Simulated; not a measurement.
Input file:

```yaml
crystal:
  periodic: [false, false, false]
  atoms:
    - {symbol: O, position_ang: [0.000000, 0.000000, 0.301670]}
    - {symbol: Mg, position_ang: [0.000000, 0.000000, -1.648764]}
    - {symbol: H, position_ang: [0.000000, 0.000000, 1.347094]}
basis:
  gaussian: {orbitals: 6-31G}
magnetization: {spin_polarized: true, initial_magnetization: 1}
hamiltonian: {xc: {name: r2SCAN}}
```

```sh
$ dft run in.yaml --threads 1 --pin off --events-out ev --progress --plain --max-ram 2393MiB
```

The program prints:

```
242 factors; integrals over basis functions are off by at most 2.6e-4 eV
mean field evaluation 1: about -7497.4846 eV, gradient 4.2e1 eV
mean field evaluation 2: about -7365.5011 eV, gradient 1.1e2 eV
mean field evaluation 4: about -7504.6005 eV, gradient 4.0e0 eV
mean field evaluation 8: about -7504.7588 eV, gradient 1.6e-1 eV
mean field evaluation 16: about -7504.7590 eV, gradient 3.3e-5 eV
mean field -7504.75899692 eV, -275.7948062286 hartree, gradient 3.3e-5 eV, S^2 0.755624; 0 other end points of the search recorded, 0 dependent functions left out
reference -7504.75901740 eV, -275.7948069811 hartree; 11, 10 occupied and 13, 14 virtual orbitals, 242 factors
Total energy: -7504.75901740 eV, -275.7948069811 hartree
```

Ran on 1 thread of Arm Neoverse V1, shared host: 1.7 s wall, 0.11 GiB peak host memory.
